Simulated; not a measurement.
Geometry optimisation, RKS B3LYP-D4/cc-pVDZ.

input.yaml

```yaml
crystal:
  periodic: [false, false, false]
  atoms:
    - { symbol: C, position_ang: [-0.6025, 0.5853, -2.0579] }
    - { symbol: C, position_ang: [-0.0169, 0.4154, -1.0779] }
    - { symbol: "N", position_ang: [0.7387, 0.1638, 0.1175] }
    - { symbol: C, position_ang: [0.1637, -0.606, 1.1449] }
    - { symbol: H, position_ang: [-1.2107, 0.8078, -2.9726] }
    - { symbol: H, position_ang: [1.1912, 1.0179, 0.5251] }
    - { symbol: H, position_ang: [0.8011, -0.8105, 1.983] }
    - { symbol: H, position_ang: [1.15687, -0.76286, -0.10165] }
    - { symbol: H, position_ang: [-0.7735, -0.057, 1.5805] }
basis:
  gaussian: { orbitals: cc-pVDZ }
hamiltonian:
  xc: b3lyp
  dispersion: d4
relax:
  f_tol: 0.02
  max_steps: 50
```

Launched with:

```bash
$ dft run input.yaml --threads 1 --pin off --max-ram 2048MiB --backend cpu --events-out ev --progress --plain --runs-dir out
```

Question: Where does it end, and by what steps?

Answer: It converged. After 9 steps the energy has fallen by 1.441 eV; H8 moved furthest, 0.42 Å.

```json
{"step": "0", "energy less start (eV)": "0.0000", "largest force component (eV/Å)": "7.269", "accepted": "yes"}
{"step": "1", "energy less start (eV)": "-0.8724", "largest force component (eV/Å)": "2.736", "accepted": "yes"}
{"step": "2", "energy less start (eV)": "-1.2665", "largest force component (eV/Å)": "1.408", "accepted": "yes"}
{"step": "3", "energy less start (eV)": "-1.3817", "largest force component (eV/Å)": "1.239", "accepted": "yes"}
{"step": "4", "energy less start (eV)": "-1.4262", "largest force component (eV/Å)": "0.632", "accepted": "yes"}
{"step": "5", "energy less start (eV)": "-1.4307", "largest force component (eV/Å)": "0.298", "accepted": "yes"}
{"step": "6", "energy less start (eV)": "-1.4394", "largest force component (eV/Å)": "0.116", "accepted": "yes"}
{"step": "7", "energy less start (eV)": "-1.4408", "largest force component (eV/Å)": "0.047", "accepted": "yes"}
{"step": "8", "energy less start (eV)": "-1.4410", "largest force component (eV/Å)": "0.026", "accepted": "yes"}
{"step": "9", "energy less start (eV)": "-1.4411", "largest force component (eV/Å)": "0.019", "accepted": "yes"}
```

```xyz
9
Properties=species:S:1:pos:R:3
C -0.651 0.617 -2.010
C 0.007 0.342 -1.038
N 0.769 0.071 0.098
C -0.077 -0.750 1.202
H -1.252 0.832 -2.871
H 1.241 0.957 0.377
H 0.681 -0.777 2.021
H 1.523 -0.574 -0.165
H -0.793 0.037 1.526
```

Whether the end is a true minimum wasn't checked by a vibrational analysis.

The run took 55 s on 1 thread of AMD EPYC 7R43 64-Core Processor (Zen 3) (shared host), peak memory 0.16 GiB.
